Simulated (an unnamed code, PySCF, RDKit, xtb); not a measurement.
# Solving CP, step by step

Task: start from the formula CP (odd number of electrons), draw up candidate structures, narrow them down in stages, and characterise the one that lies lowest at 298.15 K.

The funnel: GFN2-xTB relaxations, single points with a density functional, relaxations at PBE0-D3(BJ)/def2-SVP, harmonic vibrations, and a last energy at a higher level. All values are calculated.

### Step 1. Drawing up candidates

A program enumerates the bonding patterns with one Lewis structure each (two rings at most, one unusual centre or charged pair), with their diastereomers. O–O, O–halogen and N–halogen bonds and N–N–N chains are not drawn. That gives 1 candidate.

| label | SMILES | spin |
| --- | --- | --- |
| c447 | [C]#P | doublet |

Candidates are built by distance geometry, with a force field where one applies, in up to four conformers (letters a to d). 2 starts with atoms placed at random are added, to find patterns that the rules miss.

### Step 2. Cheap relaxation of all starts

All 3 starts are relaxed the same way. One of them, c447a (enumerated, embedded by distance geometry and UFF), in full:

start.xyz

```xyz
2
c447a
C     -3.697051    -0.325797    -3.456356
P     -3.752761     1.174835    -3.063524
```

Launch:

```
$ xtb start.xyz --gfn 2 --opt --uhf 1
```

Output, cut to the lines that bear on the results:

```text
* xtb version 6.7.1
[...]
          :  # basis functions                  14          :
[...]
          :  # electrons                         9          :
[...]
          :  Hamiltonian                  GFN2-xTB          :
[...]
          :  net charge                          0          :
          :  unpaired electrons                  1          :
[...]
   *** convergence criteria satisfied after 13 iterations ***
[...]
   *** GEOMETRY OPTIMIZATION CONVERGED AFTER 2 ITERATIONS ***
[...]
   *** convergence criteria satisfied after 3 iterations ***
[...]
         ::                     SUMMARY                     ::
         :::::::::::::::::::::::::::::::::::::::::::::::::::::
         :: total energy              -4.467405891546 Eh    ::
         :: gradient norm              0.000647604829 Eh/a0 ::
         :: HOMO-LUMO gap              3.429376937634 eV    ::
         ::.................................................::
         :: SCC energy                -4.537229032820 Eh    ::
         :: -> isotropic ES           -0.004587266758 Eh    ::
         :: -> anisotropic ES          0.001448571342 Eh    ::
         :: -> anisotropic XC          0.001470127911 Eh    ::
         :: -> dispersion             -0.000660013533 Eh    ::
         :: repulsion energy           0.069823141275 Eh    ::
         :: add. restraining           0.000000000000 Eh    ::
         :: total charge               0.000000000382 e     ::
         :::::::::::::::::::::::::::::::::::::::::::::::::::::
[...]
         5        1.0002           -0.3987604             -10.8508 (HOMO)
         6                         -0.2727331              -7.4214 (LUMO)
[...]
     #   Z          covCN         q      C6AA      α(0)
     1   6          0.929    -0.103    38.814    10.436
     2  15          0.929     0.103   181.841    25.062
[...]
     #   Z sym  total        # sym  WBO       # sym  WBO       # sym  WBO
 ---------------------------------------------------------------------------
     1   6      3.098 --     2      3.098
     2  15      3.098 --     1      3.098
 ---------------------------------------------------------------------------
[...]
molecular dipole:
                 x           y           z       tot (Debye)
 q only:       -0.011       0.292       0.076
   full:       -0.005       0.136       0.036       0.357
molecular quadrupole (traceless):
[...]
          | TOTAL ENERGY               -4.467405891546 Eh   |
          | GRADIENT NORM               0.000647604829 Eh/α |
          | HOMO-LUMO GAP               3.429376937634 eV   |
           -------------------------------------------------
[...]
```

### Step 3. The minima found

3 of the 3 relaxations converged; 2 ended on a minimum already found. 1 distinct structure remains:

| label | start | SMILES after | spin | energy (kcal/mol) |
| --- | --- | --- | --- | --- |
| c502 | random and drawn | [C]#P | doublet | 0.0 |

GFN2-xTB has no spin polarisation, so it can't rank spin states and is rough for open shells.

### Step 4. Second filter: single points

A choice of the minima (the low ones first, few conformers of a pattern, up to a cap) and the lowest that fell apart get a single point at r2SCAN-D4/def2-SVP on the tight-binding geometry, and one at HF/STO-3G for comparison. The first, c502:

input.yaml

```yaml
crystal:
  periodic: [false, false, false]
  atoms:
    - symbol: C
      position_ang: [-0.265468, 0.356158, 0.461687]
    - symbol: P
      position_ang: [0.433948, 1.161682, -0.668017]
basis:
  gaussian:
    orbitals: def2-SVP
magnetization:
  spin_polarized: true
  initial_magnetization: 1
hamiltonian:
  xc: r2scan
  dispersion: d4
scf:
  lower_state_search: "off"
```

Launch:

```
$ dft run input.yaml --threads 1 --pin off --max-ram 2610MiB --events-out events.jsonl --progress --plain --runs-dir runs
```

Output, cut to the lines that bear on the results:

```text
Warning: RAYON_NUM_THREADS=1 ignored (pool sized by the plan → 1); use --threads N
Functional definition: r2SCAN
  name "r2SCAN"
[...]
365 factors; their error is unknown
[...]
mean field -10316.11288558 eV, -379.1101560326 hartree, gradient 2.3e-6 eV, S^2 0.819703; 0 other end points of the search recorded, 0 dependent functions left out
reference -10316.11289124 eV, -379.1101562406 hartree; 11, 10 occupied and 21, 22 virtual orbitals, 365 factors
Total energy: -10316.11821740 eV, -379.1103519734 hartree
Checks for a lower state left out: stability, starts, cluster_reference, orbital_swaps, neighbouring_geometries, increment
```

It took 1.4 s on 1 thread of Arm Neoverse N1, shared host.

Relative energies in kcal/mol, each column from its lowest structure that stays in one piece:

| label | SMILES | spin | GFN2-xTB | HF/STO-3G | r2SCAN-D4/def2-SVP |
| --- | --- | --- | --- | --- | --- |
| c502 | [C]#P | doublet | 0.0 | 0.0 | 0.0 |

### Step 5. Third filter: density-functional geometries

1 candidate is relaxed at PBE0-D3(BJ)/def2-SVP (chosen among the lowest in one piece). The first, c502:

input.yaml

```yaml
crystal:
  periodic: [false, false, false]
  atoms:
    - {symbol: C, position_ang: [-0.265468, 0.356158, 0.461687]}
    - {symbol: P, position_ang: [0.433948, 1.161682, -0.668017]}
basis:
  gaussian:
    orbitals: def2-SVP
hamiltonian:
  xc: {name: PBE0}
  dispersion: d3bj
magnetization:
  spin_polarized: true
  initial_magnetization: 1
relax:
  f_tol: 0.003
```

Launch:

```
$ dft run input.yaml --threads 1 --pin off --max-ram 2610MiB --events-out events.jsonl --progress --plain --runs-dir runs
```

Output, cut to the lines that bear on the results:

```text
Warning: RAYON_NUM_THREADS=1 ignored (pool sized by the plan → 1); use --threads N
[...]
Functional definition: PBE0
  name "PBE0"
[...]
338 factors; integrals over basis functions are off by at most 1.6e-4 eV
[...]
mean field -10312.46112227 eV, -378.9759562064 hartree, gradient 5.9e-5 eV, S^2 0.814806; 1 other end points of the search recorded, 0 dependent functions left out
[...]
reference -10312.46113489 eV, -378.9759566701 hartree; 11, 10 occupied and 21, 22 virtual orbitals, 338 factors
relax step   1: F+E_penalty+E_count = -10312.48658305 eV  Δ(F+E_penalty+E_count) = +0.000e0 eV  max|allowed force component| = 2.124e-1 eV/Å  Δτ_max = 0.0000 Å  (45 SCF iters, accepted)
[...]
relax step   2: F+E_penalty+E_count = -10312.48719843 eV  Δ(F+E_penalty+E_count) = -6.154e-4 eV  max|allowed force component| = 9.294e-2 eV/Å  Δτ_max = 0.0015 Å  (35 SCF iters, accepted)
[...]
relax step   3: F+E_penalty+E_count = -10312.48734610 eV  Δ(F+E_penalty+E_count) = -1.477e-4 eV  max|allowed force component| = 9.282e-4 eV/Å  Δτ_max = 0.0011 Å  (32 SCF iters, accepted)
338 factors; integrals over basis functions are off by at most 1.6e-4 eV
[...]
mean field -10312.46188650 eV, -378.9759842911 hartree, gradient 2.0e-5 eV, S^2 0.817125; 4 other end points of the search recorded, 0 dependent functions left out
[...]
reference -10312.46189912 eV, -378.9759847549 hartree; 11, 10 occupied and 21, 22 virtual orbitals, 338 factors
Total energy: -10312.48735872 eV, -378.9769203778 hartree
Atom 0 at    -0.266644     0.354803     0.463587 Å, force    -0.000575    -0.000662     0.000928 eV/Å
Atom 1 at     0.435124     1.163037    -0.669917 Å, force     0.000575     0.000662    -0.000928 eV/Å
Dipole moment:     0.073928     0.085143    -0.119409 e Å
```

Wall time 4.8 s (1 thread of Arm Neoverse N1, shared host).

Energy change by step (eV): 0.0000, -0.0006, -0.0008.

After the run. Bond lengths: C1–P2 1.559 Å.

### Step 6. After refinement

| label | spin | r2SCAN-D4/def2-SVP (kcal/mol) | PBE0-D3(BJ)/def2-SVP, relaxed (kcal/mol) | time |
| --- | --- | --- | --- | --- |
| c502 | doublet | 0.0 | 0.0 | 4.8 s |

### Step 7. Are they minima? Harmonic frequencies

The lowest few in one piece go on as finalists. Harmonic vibrations at PBE0-D3(BJ)/def2-SVP test each finalist and give the zero-point energy and the thermal terms. The first, c502:

input.yaml

```yaml
crystal:
  periodic: [false, false, false]
  atoms:
    - {symbol: C, position_ang: [0.000000, 0.000000, -0.779511]}
    - {symbol: P, position_ang: [0.000000, 0.000000, 0.779511]}
basis:
  gaussian:
    orbitals: def2-SVP
magnetization:
  spin_polarized: true
  initial_magnetization: 1
scf:
  lower_state_search: off
hamiltonian:
  xc: {name: PBE0}
  dispersion: d3bj
phonons: {}
```

Launch:

```
$ dft run input.yaml --threads 1 --pin off --max-ram 2610MiB --events-out events.jsonl --progress --plain --runs-dir runs
```

Output, cut to the lines that bear on the results:

```text
Warning: RAYON_NUM_THREADS=1 ignored (pool sized by the plan → 1); use --threads N
Functional definition: PBE0
  name "PBE0"
[...]
338 factors; integrals over basis functions are off by at most 1.6e-4 eV
[...]
mean field -10312.46188650 eV, -378.9759842911 hartree, gradient 4.1e-6 eV, S^2 0.817126; 0 other end points of the search recorded, 0 dependent functions left out
[...]
reference -10312.46189912 eV, -378.9759847549 hartree; 11, 10 occupied and 21, 22 virtual orbitals, 338 factors
[...]
338 factors; integrals over basis functions are off by at most 1.6e-4 eV
mean field -10312.46188650 eV, -378.9759842913 hartree, gradient 7.4e-7 eV, S^2 0.817127; 0 other end points of the search recorded, 0 dependent functions left out
[...]
reference -10312.46189912 eV, -378.9759847550 hartree; 11, 10 occupied and 21, 22 virtual orbitals, 338 factors
[...]
338 factors; integrals over basis functions are off by at most 1.6e-4 eV
[...]
mean field -10312.46171975 eV, -378.9759781633 hartree, gradient 2.4e-6 eV, S^2 0.818278; 0 other end points of the search recorded, 0 dependent functions left out
[...]
reference -10312.46173237 eV, -378.9759786271 hartree; 11, 10 occupied and 21, 22 virtual orbitals, 338 factors
[...]
338 factors; integrals over basis functions are off by at most 1.6e-4 eV
mean field -10312.46171052 eV, -378.9759778239 hartree, gradient 2.2e-6 eV, S^2 0.816002; 0 other end points of the search recorded, 0 dependent functions left out
[...]
reference -10312.46172314 eV, -378.9759782877 hartree; 11, 10 occupied and 21, 22 virtual orbitals, 338 factors
Total energy: -10312.48735872 eV, -378.9769203778 hartree
Atom 0 at     0.000000     0.000000    -0.779511 Å, force     0.000000     0.000000    -0.001283 eV/Å
Atom 1 at     0.000000     0.000000     0.779511 Å, force     0.000000    -0.000000     0.001283 eV/Å
Dipole moment:    -0.000000     0.000000     0.164235 e Å
Vibrations: 1312.74 cm⁻¹, zero-point energy 0.081380 eV
Checks for a lower state left out: stability, starts, cluster_reference, orbital_swaps, neighbouring_geometries, increment
```

It took 8.4 s on 1 thread of Arm Neoverse N1, shared host.

### Step 8. Zero-point energy and free-energy terms

At 298.15 K and 1 atm, ideal gas, rigid rotor and harmonic oscillator:

| label | SMILES | spin | point group | lowest mode (cm⁻¹) | zero-point (kcal/mol) | G − E (kcal/mol) |
| --- | --- | --- | --- | --- | --- | --- |
| c502 | [C]#P | doublet | C∞v | 1313 | 1.9 | -11.4 |

### Step 9. Energies at the top level

Each finalist gets a single point at CCSD(T)/def2-TZVPP.

c502, CCSD(T)/def2-TZVPP:

input.yaml

```yaml
crystal:
  periodic: [false, false, false]
  atoms:
    - {symbol: C, position_ang: [0.000000, 0.000000, -0.779511]}
    - {symbol: P, position_ang: [0.000000, 0.000000, 0.779511]}
basis:
  gaussian:
    orbitals: def2-TZVPP
magnetization:
  spin_polarized: true
  initial_magnetization: 1
correlation:
  method: ccsd_t
  frozen_orbitals: {P: 5, C: 1}
scf:
  omitted_lower_state_checks: [cluster_reference]
```

Launch:

```
$ dft run input.yaml --threads 1 --pin off --max-ram 2610MiB --events-out events.jsonl --progress --plain --runs-dir runs
```

Output, cut to the lines that bear on the results:

```text
Warning: RAYON_NUM_THREADS=1 ignored (pool sized by the plan → 1); use --threads N
Functional definition: HF
  name "HF"
[...]
444 factors; integrals over basis functions are off by at most 1.1e-3 eV
[...]
mean field -10299.63373405 eV, -378.5045583840 hartree, gradient 9.6e-6 eV, S^2 1.618387; 8 other end points of the search recorded, 0 dependent functions left out
6 core orbitals not correlated: weight in the atoms' cores, before any rotation towards them, 1.000 or more for the frozen orbitals, at most 0.000 for the correlated occupied ones
reference -10299.63373405 eV, -378.5045583840 hartree; 5, 4 occupied and 62, 63 virtual orbitals, 444 factors
second order -5.59368354 eV of doubles, -0.00000000 eV of singles
cycle   1  -6.04566626 eV  change   -4.5e-1 eV  update   1.1e-1
[...]
cycle  17  -7.01051634 eV  change    5.1e-6 eV  update   1.1e-6
perturbative correction -0.49697847 eV, -0.0182636219 hartree
Total energy: -10307.14122887 eV, -378.7804537295 hartree
Checks for a lower state left out: cluster_reference
```

It took 7.5 s on 1 thread of Arm Neoverse N1, shared host.

The reference is strongly spin-contaminated for c502 (⟨S²⟩ 1.62), so the correlated energies there are unreliable.

### Step 10. The ranking

Energies in kcal/mol from c502; G adds the thermal terms to the CCSD(T)/def2-TZVPP energy. The columns left of the relaxed level are at the tight-binding geometries.

| label | SMILES | spin | GFN2-xTB | HF/STO-3G | r2SCAN-D4/def2-SVP | PBE0-D3(BJ)/def2-SVP | HF/def2-TZVPP | MP2/def2-TZVPP | CCSD(T)/def2-TZVPP | G | share at equilibrium | T1 |
| --- | --- | --- | --- | --- | --- | --- | --- | --- | --- | --- | --- | --- |
| c502 | [C]#P | doublet | 0.0 | 0.0 | 0.0 | 0.0 | 0.0 | 0.0 | 0.0 | 0.0 | 100.0 % | 0.102 |

Lowest found: c502, `[C]#P`, a doublet of point group C∞v. Bond lengths: C1–P2 1.559 Å.

```xyz
2

C     0.0000    0.0000   -0.7795
P     0.0000    0.0000    0.7795
```

(Part 1 of 2 ends here.)
